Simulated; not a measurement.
Input:

Input:
```yaml
crystal:
  periodic: [false, false, false]
  atoms:
    - {symbol: N, position_ang: [-0.00000000, -0.00000000, -0.59302036]}
    - {symbol: N, position_ang: [0.00000000, 0.00000000, 0.59302036]}
basis:
  gaussian:
    orbitals: def2-TZVPD
hamiltonian:
  xc: {name: wB97X}
total_charge: -1
magnetization: {spin_polarized: true, initial_magnetization: 1}
```

### Question
Which total energy does the run end on?

### Answer
-109.46943 Eh (wB97X/def2-TZVPD). The basis has 74 functions. The state is the unrestricted doublet of N2⁻, a temporary anion that is unstable to electron loss: the finite basis holds the extra π* electron on the molecule, so this is not the energy of a bound anion.
